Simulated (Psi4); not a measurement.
CH3Cl, triplet, at the geometry of the source list (a higher spin typed on purpose: for a closed-shell molecule this is an excited state).

Psi4 was given this input:
```
memory 2 GB

molecule mol {
0 3
  C    -0.149500   -0.008000   -0.003900
  Cl    1.620700    0.086600    0.042100
  H    -0.435900   -0.647800   -0.832500
  H    -0.493700   -0.425300    0.937000
  H    -0.541500    0.994500   -0.142800
}

set basis aug-pcseg-1
set reference uhf

energy('scf')
print_variables()
```

Q: What does this run give for the <S^2>, total energy, nuclear repulsion energy?

A: 
The <S^2> is 2.015. The total energy comes out as -498.822220 Ha and the nuclear repulsion energy comes out as 51.5765 Eh.

These values belong to the state on which the SCF converged, which isn't shown to be the lowest.
